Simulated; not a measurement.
**Zinc-blende AlSb: smallest direct gap on the k points sampled by level of theory**

No measured gap is used here.

```csv
level (code),value (eV),cell (Å³/atom)
LDA+SOC,1.22,28.87
RPBE,___,28.87
PBE-D3(BJ),1.56,29.06
PBE-D4,1.57,29.02
r²SCAN+SOC,___,28.87
HSE06+SOC,2.19,28.87
r²SCAN0,3.32,28.87
Hartree–Fock,7.53,30.44
G0W0@r²SCAN,___,28.87
```

Q: Some entries are withheld; supply them.

A: 
- RPBE, value (eV): 1.73
- r²SCAN+SOC, value (eV): 2.00
- G0W0@r²SCAN, value (eV): 2.61

At these levels the smallest gap is indirect and lower: LDA+SOC 0.92, RPBE 1.28, PBE-D3(BJ) 1.22, PBE-D4 1.22, r²SCAN+SOC 1.27, HSE06+SOC 1.52, r²SCAN0 2.51, Hartree–Fock 6.64, G0W0@r²SCAN 1.95 eV. Computed values are for a static lattice. Spin–orbit coupling is included only where a level's name says +SOC; with heavier elements it mostly lowers gaps and can invert bands.  Values are at the measured cell; PBE-D3(BJ) at the level's own equilibrium cell; PBE-D4 at the level's own equilibrium cell; Hartree–Fock at the level's own equilibrium cell. Cutoffs and k meshes differ between the levels. The program's density-functional and Hartree–Fock values are scalar-relativistic unless marked +SOC, with PAW data made under PBE.
